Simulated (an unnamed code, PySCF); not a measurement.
Species: CH₃Si, charge 0, multiplicity 2. SMILES: [CH]=[SiH2]
Geometry from a B3LYP-D3(BJ)/def2-TZVP (unnamed code) optimisation:
```xyz
5

C     -1.1588    -0.2310    -0.0465
Si     0.4752     0.0947     0.0191
H     -2.2080    -0.4401    -0.0887
H      1.4943    -0.9666     0.1040
H      1.0136     1.4665    -0.0033
```
Charge 0, spin multiplicity 2.

Wanted: enthalpy of formation at 298 K, in kcal/mol. Set-up: 6-31G* and kin with 6d, 5d where marked; spin-orbit terms left out; dispersion terms only where a functional's name holds one; non-relativistic; UHF or UKS for open shells. First-principles rows: single points at B3LYP-D3(BJ) geometries (unnamed code), with unscaled harmonic terms from B3LYP/6-31G* at its own minima, enthalpies of formation by atomisation with measured atoms.

```
species              coefficient  E at M06-2X/6-31G* (5d) (PySCF), Eh  E at wB97M-V/def2-TZVPD (unnamed code), Eh  H(298 K) - E, kcal/mol
-------------------  -----------  -----------------------------------  ------------------------------------  ----------------------
[CH]=[SiH2] (CH3Si)           +1                           -329.18215                            -329.23250                   20.00
C atom                        -1                            -37.82757                             -37.84643                       -
H atom                        -3                             -0.49667                              -0.49411                       -
Si atom                       -1                           -289.32340                            -289.35271                       -
```

The atoms take no thermal term, since their enthalpies of formation at 0 K are used: the result is the sum of coefficient times E, plus the molecule's thermal term, plus number times (enthalpy of formation minus H(298) - H(0)) over the atoms. Measured values of the atoms (G2/97 table in ASE), kcal/mol:

```
atom  number  enthalpy of formation of the gas at 0 K  H(298) - H(0) of the element's standard state
----  ------  ---------------------------------------  ---------------------------------------------
C          1                                   169.98                                           0.25
H          3                                    51.63                                           1.01
Si         1                                   106.60                                           0.76
```

 1 Eh = 627.5095 kcal/mol.

Problem. Work the quantity out at each level.

Solution. 
- M06-2X/6-31G* (5d): the sum of coefficient times E is -0.54117 Eh, or -339.59 kcal/mol; the thermal terms add 20.00; the atoms' measured terms add 427.43. Result: 107.8 kcal/mol.
- wB97M-V/def2-TZVPD: the sum of coefficient times E is -0.55103 Eh, or -345.78 kcal/mol; the thermal terms add 20.00; the atoms' measured terms add 427.43. Result: 101.7 kcal/mol.
